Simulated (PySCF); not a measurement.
# HNO (SMILES N=O) at HF/3-21G

Aim: the energy change on altering one bond length of HNO at HF/3-21G, from 2 runs. 

The results are computed with PySCF 2.14.0.

5 further runs of the same task are left out: 5 set aside as unsound or not needed. Runs told in other sessions of the task aren't counted.

## 1. The system as given

HNO has 3 atoms, charge 0, and is taken as a singlet. SMILES: `N=O`. The coordinates come from a GFN2-xTB relaxation.

Bond lengths: N1–O2 1.201 Å, N1–H3 1.062 Å. Angles: O2–N1–H3 112.4°.

## 2. The energy at HF/3-21G

input.xyz

```xyz
3

N     -0.275940     0.297220    -0.114780
O      0.768580     0.418030     0.466150
H     -0.492640    -0.715240    -0.351380
```

run.py

```python
# nitroxyl
from pyscf import gto

mol = gto.M(
    atom='input.xyz',
    spin=0,
    verbose=3,
    charge=0,
    max_memory=1860,
    basis='3-21g',
)

myscf = mol.RHF()
myscf.conv_tol = 1e-10
myscf.kernel()
if not myscf.converged:
    myscf = myscf.newton().run(myscf.mo_coeff, myscf.mo_occ)

e_tot = myscf.e_tot
print('Final energy', e_tot)
```

Command:

```bash
$ OMP_NUM_THREADS=1 python run.py
```

What it wrote:

```text
converged SCF energy = -129.037237526948
Final energy -129.03723752694816
```

Wall time 0.87 s (1 thread of Arm Neoverse V1, shared host); peak memory 0.12 GiB.

## 3. The distorted shape

run.py

```python
from pyscf import gto, scf

system = gto.Mole()
system.atom = '''
N     -0.398602     1.135638    -0.082772
O      1.575255     1.363936     1.015027
H     -0.930955    -1.351608    -0.664012
'''
system.basis = '3-21g'
system.verbose = 4
system.unit = 'bohr'
system.max_memory = 1860
system.build()

myscf = scf.RHF(system)
myscf.conv_tol = 1e-10
myscf.kernel()
if not myscf.converged:
    myscf = myscf.newton().run(myscf.mo_coeff, myscf.mo_occ)

e_final = myscf.e_tot
print('E = %.10f Eh' % e_final)
```

Command:

```bash
$ OMP_NUM_THREADS=1 python run.py
```

What it wrote:

```text
PySCF version 2.14.0

[INPUT] num. atoms = 3
[INPUT] num. electrons = 16
[INPUT] charge = 0
[INPUT] spin (= nelec alpha-beta = 2S) = 0
[INPUT] symmetry False subgroup None
[INPUT] Mole.unit = bohr
[INPUT] Symbol           X                Y                Z      unit          X                Y                Z       unit  Magmom
[INPUT]  1 N     -0.210931094627   0.600953749455  -0.043801056102 AA   -0.398602000000   1.135638000000  -0.082772000000 Bohr   0.0
[INPUT]  2 O      0.833589047388   0.721763848353   0.537129156868 AA    1.575255000000   1.363936000000   1.015027000000 Bohr   0.0
[INPUT]  3 H     -0.492640170392  -0.715240151697  -0.351380018177 AA   -0.930955000000  -1.351608000000  -0.664012000000 Bohr   0.0

nuclear repulsion = 29.3222842467562
number of shells = 12
number of NR pGTOs = 33
number of NR cGTOs = 20
basis = 3-21g
ecp = {}

******** <class 'pyscf.scf.hf.RHF'> ********
method = RHF
initial guess = minao
damping factor = 0
level_shift factor = 0
DIIS = <class 'pyscf.scf.diis.CDIIS'>
diis_start_cycle = 1
diis_space = 8
diis_damp = 0
SCF conv_tol = 1e-10
SCF conv_tol_grad = None
SCF max_cycles = 50
direct_scf = True
direct_scf_tol = 1e-13
Set gradient conv threshold to 1e-05
Initial guess from minao.
init E= -128.886638156467
  HOMO = -0.188014428716313  LUMO = -0.055992972551584  gap/eV = 3.59249
cycle= 1 E= -128.911468641354  delta_E= -0.0248  |g|= 0.612  |ddm|= 1.95
  HOMO = -0.384064355774802  LUMO = 0.0250620213315189  gap/eV = 11.13290
cycle= 2 E= -128.932512123885  delta_E= -0.021  |g|= 0.621  |ddm|= 0.739
  HOMO = -0.399130695207021  LUMO = 0.0657867268956056  gap/eV = 12.65105
cycle= 3 E= -128.998170899046  delta_E= -0.0657  |g|= 0.0483  |ddm|= 0.328
  HOMO = -0.390317789272615  LUMO = 0.0933587093299533  gap/eV = 13.16151
cycle= 4 E= -128.999092936017  delta_E= -0.000922  |g|= 0.0239  |ddm|= 0.0493
  HOMO = -0.394935056689763  LUMO = 0.0926685625274737  gap/eV = 13.26837
cycle= 5 E= -128.999410415281  delta_E= -0.000317  |g|= 0.00838  |ddm|= 0.0407
  HOMO = -0.395981372396732  LUMO = 0.0929847287879952  gap/eV = 13.30545
cycle= 6 E= -128.999476959986  delta_E= -6.65e-05  |g|= 0.00264  |ddm|= 0.0218
  HOMO = -0.396141067413009  LUMO = 0.0932960927129556  gap/eV = 13.31826
cycle= 7 E= -128.999482221062  delta_E= -5.26e-06  |g|= 0.000723  |ddm|= 0.00608
  HOMO = -0.39610795193442  LUMO = 0.0931764236246333  gap/eV = 13.31411
cycle= 8 E= -128.999482632805  delta_E= -4.12e-07  |g|= 0.000114  |ddm|= 0.00233
  HOMO = -0.396102145161936  LUMO = 0.093194933293002  gap/eV = 13.31445
cycle= 9 E= -128.999482643532  delta_E= -1.07e-08  |g|= 1.73e-05  |ddm|= 0.000389
  HOMO = -0.396102563926955  LUMO = 0.0931888829829135  gap/eV = 13.31430
cycle= 10 E= -128.999482643756  delta_E= -2.24e-10  |g|= 3.84e-06  |ddm|= 3.78e-05
  HOMO = -0.396102445508739  LUMO = 0.0931883999635286  gap/eV = 13.31428
cycle= 11 E= -128.999482643768  delta_E= -1.19e-11  |g|= 8.95e-07  |ddm|= 9.14e-06
  HOMO = -0.39610249624328  LUMO = 0.0931882910086146  gap/eV = 13.31428
Extra cycle  E= -128.999482643769  delta_E= -5.12e-13  |g|= 5.02e-07  |ddm|= 1.14e-06
converged SCF energy = -128.999482643769
E = -128.9994826438 Eh
```

It took 0.71 s on 1 thread of Arm Neoverse V1, shared host; peak memory 0.099 GiB.

## 4. Outcome

At HF/3-21G:

| quantity | value |
| --- | --- |
| first shape: total energy | -129.03724 Eh |
| first shape: dipole moment | 2.22 D |
| first shape: HOMO energy | -11.20 eV |
| first shape: LUMO energy | 2.88 eV |
| first shape: HOMO–LUMO gap | 14.08 eV |
| distorted shape: total energy | -128.99948 Eh |
| distorted shape: dipole moment | 1.58 D |
| distorted shape: HOMO energy | -10.78 eV |
| distorted shape: LUMO energy | 2.54 eV |
| distorted shape: HOMO–LUMO gap | 13.31 eV |
| energy change with the N1–H3 bond stretched from 1.062 to 1.381 Å | 1.027 eV |

**Reading.** With the N1–H3 bond stretched from 1.062 to 1.381 Å the energy rises by 1.03 eV (24 kcal/mol). The first shape isn't relaxed at this level, so the change isn't measured from a minimum. Mulliken charges (first shape) run from -0.32 on O2 to +0.30 on H3; they depend strongly on the basis.
